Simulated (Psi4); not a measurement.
**H3O+ (oxonium): CAM-B3LYP/6-311G(d,p) (sweep point 6)**

What is the vertical ionisation energy of H3O+ (oxonium) at CAM-B3LYP/6-311G** (sweep point 6)? 

The calculation is run with Psi4 1.11.

### Step 1. The molecule

H3O+: 4 atoms, total charge +1, spin state singlet. SMILES: `[OH3+]`. Geometry: relaxed at GFN2-xTB.

Bond lengths: O1–H2 0.983 Å, O1–H3 0.983 Å, O1–H4 0.984 Å. Angles: H2–O1–H3 112.0°, H2–O1–H4 112.0°, H3–O1–H4 112.0°.

### Step 2. The energy at CAM-B3LYP/6-311G(d,p) (sweep point 6)

File input.in:

```
memory 1.6 GB

molecule mol {
  1 1
  O      0.196050    -0.061020    -0.056900
  H      0.214230     0.919440     0.016470
  H     -0.413410    -0.366620    -0.765680
  H      0.003130    -0.491800     0.806120
  symmetry c1
}

set puream true
set scf_type pk
set dft_radial_points 99
set dft_spherical_points 590

e_tot, wfn = energy("cam-b3lyp/6-311G**", return_wfn=True)
print_variables()
```

Started as:

```console
$ psi4 -n 1 input.in input.out
```

input.out:

```text
[...]
  Running in c1 symmetry.
[...]
  Nuclear repulsion =   13.886771327638634
[...]
  Multiplicity = 1
[...]
  Nalpha       = 5
  Nbeta        = 5
[...]
    Number of basis functions: 36
[...]
   @RKS iter   1:   -76.64193900624355    1.39698e-01   1.16740e-02 DIIS/ADIIS
[...]
   @RKS iter   7:   -76.70017771232821   -1.51208e-09   2.20355e-07 DIIS
[...]
    Orbital Energies [Eh]
    ---------------------
    Doubly Occupied:
       1A    -19.629504     2A     -1.531674     3A     -1.008356
       4A     -1.008247     5A     -0.814940
[...]
  @RKS Final Energy:   -76.70017771232821
   => Energetics <=
    Nuclear Repulsion Energy =             13.8867713276386340
    One-Electron Energy =                -128.4838111237410772
    Two-Electron Energy =                  44.7773242838851644
    DFT Exchange-Correlation Energy =      -6.8804622001109301
    Empirical Dispersion Energy =           0.0000000000000000
    VV10 Nonlocal Energy =                  0.0000000000000000
    Total Energy =                        -76.7001777123282125
[...]
 Multipole Moments:
 ------------------------------------------------------------------------------------
     Multipole            Electronic (a.u.)      Nuclear  (a.u.)        Total (a.u.)
 ------------------------------------------------------------------------------------
 L = 1.  Multiply by 2.5417464519 to convert [e a0] to [Debye]
 Dipole X            :         -0.0247476           -0.6180902           -0.6428379
 Dipole Y            :          0.0076991            0.1923788            0.2000779
 Dipole Z            :          0.0071864            0.1793975            0.1865839
 Magnitude           :                                                    0.6986310
[...]
```

It took 4.5 s on 1 thread of Intel Xeon Platinum 8488C (Sapphire Rapids), shared host; peak memory 0.45 GiB.

### Step 3. Doublet [H3O]2+

File input.inp:

```
memory 1600 mb

molecule {
  2 2
  O      0.196050    -0.061020    -0.056900
  H      0.214230     0.919440     0.016470
  H     -0.413410    -0.366620    -0.765680
  H      0.003130    -0.491800     0.806120
  units angstrom
  symmetry c1
}

set basis 6-311G**
set reference uks
set puream true
set scf_type pk
set dft_radial_points 99
set dft_spherical_points 590
set maxiter 150

e = energy("cam-b3lyp")
```

Started as:

```console
$ psi4 -i input.inp -o input.out -n 1
```

input.out:

```text
[...]
  Running in c1 symmetry.
[...]
  Nuclear repulsion =   13.886771327638634
[...]
  Multiplicity = 2
[...]
  Nalpha       = 5
  Nbeta        = 4
[...]
    Number of basis functions: 36
[...]
   @UKS iter   1:   -75.75387968577625    1.02776e+00   7.00038e-03 DIIS/ADIIS
[...]
   @UKS iter   7:   -75.78867192297839   -1.05869e-07   9.11375e-07 DIIS
[...]
   @S^2 Observed:                7.523079374E-01
[...]
    Orbital Energies [Eh]
    ---------------------
    Alpha Occupied:
       1A    -20.235869     2A     -2.075252     3A     -1.514475
       4A     -1.514363     5A     -1.425798
    Alpha Virtual:
       6A     -0.563250     7A     -0.476575     8A     -0.476443
       9A     -0.227396    10A     -0.227371    11A     -0.172869
      12A     -0.017427    13A      0.151171    14A      0.151186
      15A      0.371188    16A      0.461495    17A      0.461593
      18A      0.846760    19A      1.009067    20A      1.009126
      21A      1.021230    22A      1.301998    23A      1.302162
      24A      1.414209    25A      1.791749    26A      1.801899
[...]
  @UKS Final Energy:   -75.78867192297839
   => Energetics <=
    Nuclear Repulsion Energy =             13.8867713276386340
    One-Electron Energy =                -122.8600063412777388
    Two-Electron Energy =                  39.8075800915375808
    DFT Exchange-Correlation Energy =      -6.6230170008768603
    Empirical Dispersion Energy =           0.0000000000000000
    VV10 Nonlocal Energy =                  0.0000000000000000
    Total Energy =                        -75.7886719229783949
[...]
 Multipole Moments:
 ------------------------------------------------------------------------------------
     Multipole            Electronic (a.u.)      Nuclear  (a.u.)        Total (a.u.)
 ------------------------------------------------------------------------------------
 L = 1.  Multiply by 2.5417464519 to convert [e a0] to [Debye]
 Dipole X            :          0.0205409           -0.6180902           -0.5975493
 Dipole Y            :         -0.0065299            0.1923788            0.1858489
 Dipole Z            :         -0.0058525            0.1793975            0.1735450
 Magnitude           :                                                    0.6494019
[...]
```

Wall time 6 s (1 thread of Intel Xeon Platinum 8488C (Sapphire Rapids), shared host); peak memory 0.45 GiB.

### Step 4. Summary of results

Level: CAM-B3LYP/6-311G** (sweep point 6).

| quantity | value |
| --- | --- |
| singlet H3O+: total energy | -76.70018 Eh |
| singlet H3O+: HOMO energy | -22.18 eV |
| singlet H3O+: LUMO energy | -6.24 eV |
| singlet H3O+: HOMO–LUMO gap | 15.93 eV |
| doublet [H3O]2+: total energy | -75.78867 Eh |
| doublet [H3O]2+: HOMO energy (highest over α and β) | -38.80 eV |
| doublet [H3O]2+: LUMO energy (lowest over α and β) | -27.40 eV |
| doublet [H3O]2+: ⟨S²⟩ | 0.752 |
| vertical ionisation energy (to the doublet dication) | 24.803 eV |

In words: Removing an electron at fixed nuclei costs 24.80 eV (572 kcal/mol). −ε(HOMO) before ionisation, 22.18 eV, is 2.63 eV below this ionisation energy.
